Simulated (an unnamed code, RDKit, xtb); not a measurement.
System: CH6Si, charge 0, multiplicity 1. SMILES: C[SiH3]

Atoms: C1, Si2, H3, H4, H5, H6, H7, H8. Bonds: C1-Si2, C1-H3, C1-H4, C1-H5, Si2-H6, Si2-H7, Si2-H8.

Optimised bond lengths (Å) and angles (degrees) at several levels: MMFF94 with RDKit; GFN2-xTB with xtb; r2SCAN/def2-TZVP with the unnamed code; wB97X-V/def2-TZVP with the unnamed code; MP2/def2-TZVP with the unnamed code.

```csv
coordinate,MMFF94,GFN2-xTB,r2SCAN/def2-TZVP,wB97X-V/def2-TZVP,MP2/def2-TZVP
C1-Si2,1.844,1.896,1.871,1.874,1.874
C1-H3,1.094,1.087,1.092,1.094,1.091
Si2-H6,1.485,1.465,1.487,1.486,1.480
Si2-C1-H3,111.2,111.3,110.9,110.9,110.9
H3-C1-H4,107.7,107.6,108.0,108.0,108.0
C1-Si2-H6,110.4,109.5,110.7,110.6,110.5
H6-Si2-H7,108.6,109.4,108.2,108.3,108.4
```
